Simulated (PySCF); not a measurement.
The electron affinity along group 16

All values are computed (PySCF 2.14, energy differences of UHF-based or UKS calculations, no spin-orbit coupling). Values in eV. The last column holds reference values (measured affinities from photodetachment; the arrow runs from anion to atom). Unmarked ones compare directly (S terms, centres of terms, or small fine structure); those marked * lie between the lowest fine-structure levels and include a spin-orbit shift.

| element | configurations | UHF | LDA | PBE | MP2 (valence) | SCS-MP2 (valence) | MP2 (valence and next inner shell) | reference |
| --- | --- | --- | --- | --- | --- | --- | --- | --- |
| O (aug-cc-pwCVTZ, non-relativistic) | [He] 2s2 2p5 → [He] 2s2 2p4 | -0.565 | 2.054 | 1.767 | 1.421 | 1.389 | 1.425 | 1.461 |
| S (aug-cc-pwCVTZ, non-relativistic) | [Ne] 3s2 3p5 → [Ne] 3s2 3p4 | 0.887 | 2.395 | 2.165 | 1.937 | 1.934 | 1.939 | 2.077 * |
| Te (aug-cc-pwCVTZ-PP with ECP28MDF, ECP) | [Kr] 4d10 5s2 5p5 → [Kr] 4d10 5s2 5p4 | 1.054 | 2.312 | 2.065 | 1.854 | 1.855 | 1.907 | 1.971 * |
| Po (aug-cc-pwCVTZ-PP with ECP60MDF, ECP) | [Xe] 4f14 5d10 6s2 6p5 → [Xe] 4f14 5d10 6s2 6p4 | 0.912 | 2.216 | 1.952 | 1.697 | 1.701 | 1.804 | n/a |

Q: Fill in the row of Se (aug-cc-pwCVTZ-PP with ECP10MDF, ECP) ([Ar] 3d10 4s2 4p5 → [Ar] 3d10 4s2 4p4).

A: UHF 0.925; LDA 2.330; PBE 2.081; MP2 (valence) 1.854; SCS-MP2 (valence) 1.852; MP2 (valence and next inner shell) 1.882; reference 2.021 * (eV).

The highest occupied level of the anion is positive for O⁻ at LDA, PBE; S⁻ at LDA, PBE; Se⁻ at LDA, PBE; Te⁻ at LDA, PBE; Po⁻ at LDA, PBE, so there the basis helps to hold the electron.

For Po a determinant mixes LS terms or the coupling is close to jj, so these rows are model values.

"Valence" correlates the outer s and p shells and, in groups 3 to 12 and the f block, the outer d or f shell, open or full, or the next shell where the ion has no valence electron left; the wider scheme adds the next inner shell.
